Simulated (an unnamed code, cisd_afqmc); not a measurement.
System: CH3O, charge 0, doublet. CH3O (SMILES [CH2]O, doublet).
B3LYP-D3(BJ)/def2-TZVP minimum from the unnamed code:
```
C
O 1 1.3645
H 2 0.9632 1 109.87
H 1 1.0785 2 113.74 3 175.53
H 1 1.0823 4 121.49 2 153.15
```
Charge 0, spin multiplicity 2.

Wanted: enthalpy of formation at 298 K (by atomisation, with harmonic B3LYP-D3(BJ) thermal terms and the atoms' measured values of the G2/97 table; no spin-orbit terms), in kcal/mol. UHF or UKS for unpaired electrons; spin-orbit terms are left out. Cores are frozen in correlated methods. Rows without X2C or -DK are non-relativistic. AFQMC/CISD: phaseless, guided by CISD from CCSD amplitudes; bars are statistical, one sigma. Outlying blocks are dropped, and bars are widened where a walk drifts. Over all cases where full CI ran beside it in this data, AFQMC minus full CI had a median of +0.1 mEh and passed +0.4 mEh in a tenth of the cases. CBS(X,Y): correlation extrapolated as X^-3, Hartree-Fock from the larger set (Q,5: extrapolated as (X+1)exp(-9√X)). A bracket is a step between two methods taken in the basis named. 'core' is core correlation in cc-pwCVTZ, 'X2C' scalar relativity in cc-pVTZ-DK, both at CCSD(T). Where a partner has so few electrons that a lower coupled-cluster level is exact, that level stands in.

Measured: -3.8 kcal/mol, -16.1 kJ/mol (Active Thermochemical Tables 1.112 (ions: stationary electron), as tabulated in the package chemicals); atomic spin-orbit terms, which the calculations lack, would raise the computed values.

```json
[
 {"level": "HF/aug-cc-pVTZ", "program": "unnamed code", "enthalpy of formation at 298 K (kcal/mol)": "116.2", "error against that value": "120.0"},
 {"level": "HF/cc-pV5Z", "program": "unnamed code", "enthalpy of formation at 298 K (kcal/mol)": "115.6", "error against that value": "119.4"},
 {"level": "MP2/CBS(aug-cc-pVTZ,aug-cc-pVQZ)", "program": "unnamed code", "enthalpy of formation at 298 K (kcal/mol)": "-10.2", "error against that value": "-6.4"},
 {"level": "CCSD(T)/aug-cc-pVQZ", "program": "unnamed code", "enthalpy of formation at 298 K (kcal/mol)": "-0.4", "error against that value": "3.4"},
 {"level": "CCSDT(Q)/aug-cc-pVDZ", "program": "unnamed code", "enthalpy of formation at 298 K (kcal/mol)": "23.6", "error against that value": "27.4"},
 {"level": "CCSDT(Q)/cc-pVDZ", "program": "unnamed code", "enthalpy of formation at 298 K (kcal/mol)": "31.2", "error against that value": "35.0"},
 {"level": "AFQMC/CISD/aug-cc-pVDZ", "program": "cisd_afqmc", "enthalpy of formation at 298 K (kcal/mol)": "23.0 ± 0.3", "error against that value": "26.8"},
 {"level": "AFQMC/CISD/cc-pVDZ", "program": "cisd_afqmc", "enthalpy of formation at 298 K (kcal/mol)": "31.2 ± 0.2", "error against that value": "35.0"},
 {"level": "CCSD(T)/CBS(cc-pVQZ,cc-pV5Z) + [AFQMC/CISD - CCSD(T)]/cc-pVTZ + core + X2C", "program": "unnamed code + cisd_afqmc", "enthalpy of formation at 298 K (kcal/mol)": "-4.8 ± 0.2", "error against that value": "-1.0"},
 {"level": "CCSD(T)/CBS(cc-pVQZ,cc-pV5Z) + [CCSDT(Q) - CCSD(T)]/cc-pVDZ + core + X2C", "program": "unnamed code", "enthalpy of formation at 298 K (kcal/mol)": "-4.7", "error against that value": "-0.9"}
]
```
